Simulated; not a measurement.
Input (r2SCAN0/def2-TZVPD):

Input:
```yaml
crystal:
  periodic: [false, false, false]
  atoms:
    - {symbol: C, position_ang: [-0.01161473, -0.02640307, 0.83180950]}
    - {symbol: C, position_ang: [0.01051919, -0.75709445, -0.62801581]}
    - {symbol: C, position_ang: [0.00595158, 0.55569554, -0.51323913]}
    - {symbol: H, position_ang: [0.88841082, -0.06781218, 1.45981855]}
    - {symbol: H, position_ang: [-0.92871443, -0.07190482, 1.43431575]}
    - {symbol: H, position_ang: [0.01116736, 1.50652892, -1.03746167]}
basis:
  gaussian:
    orbitals: def2-TZVPD
hamiltonian:
  xc: {name: r2SCAN0}
total_charge: -1
output: {forces: true}
```

Output:

```
Functional definition: r2SCAN0
integrals: 0.03 GiB planned
675 factors; their error is unknown
mean field: 0.45 GiB planned
mean field evaluation 1: about -3153.3155 eV, gradient 2.5e1 eV
mean field evaluation 2: about -3152.5243 eV, gradient 3.0e1 eV
mean field evaluation 4: about -3154.9812 eV, gradient 2.6e0 eV
mean field evaluation 8: about -3154.9989 eV, gradient 5.9e-2 eV
mean field evaluation 16: about -3154.9989 eV, gradient 7.5e-5 eV
mean field -3154.99889093 eV, -115.9440707064 hartree, gradient 7.5e-5 eV, S^2 0.000000; 0 other end points of the search recorded, 0 dependent functions left out
the calculation of the forces begins
reference -3154.99890090 eV, -115.9440710730 hartree; 11, 11 occupied and 127, 127 virtual orbitals, 675 factors
Total energy: -3154.99890090 eV, -115.9440710730 hartree
Atom 0 at    -0.011615    -0.026403     0.831809 Å, force     0.004405    -0.101612    -0.297540 eV/Å
Atom 1 at     0.010519    -0.757094    -0.628016 Å, force    -0.006084     0.410226     0.367694 eV/Å
Atom 2 at     0.005952     0.555696    -0.513239 Å, force    -0.000204    -0.184039     0.044099 eV/Å
Atom 3 at     0.888411    -0.067812     1.459819 Å, force    -0.088469    -0.000201    -0.096318 eV/Å
Atom 4 at    -0.928714    -0.071905     1.434316 Å, force     0.091137     0.000204    -0.093797 eV/Å
Atom 5 at     0.011167     1.506529    -1.037462 Å, force    -0.000784    -0.124578     0.075862 eV/Å
Dipole moment:    -0.006222     0.622324     0.343494 e Å
```
